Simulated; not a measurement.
Rock-salt SrS, treated with r²SCAN (PAW).

Numerical settings: plane-wave cutoff 560 eV, 10×10×10 k mesh, Fermi–Dirac smearing 0.01 eV, scalar-relativistic PAW data made under PBE.

The cell is scaled about its equilibrium volume:

| V (Å³/atom) | P (GPa) | direct gap at Γ (eV) | smallest gap on the k mesh (eV) |
|---|---|---|---|
| 25.928 | 3.70 | 4.692 | 2.789 |
| 26.480 | 2.33 | 4.562 | 2.837 |
| 27.032 | 1.11 | 4.439 | 2.881 |
| 27.583 | 0.00 | 4.320 | 2.922 |
| 28.135 | -0.99 | 4.206 | 2.960 |
| 28.687 | -1.89 | 4.097 | 2.994 |
| 29.238 | -2.69 | 3.992 | 3.026 |

The fundamental gap (2.92 eV at the equilibrium volume, with added k points) lies elsewhere than Γ–Γ.

Spin–orbit coupling is not included.
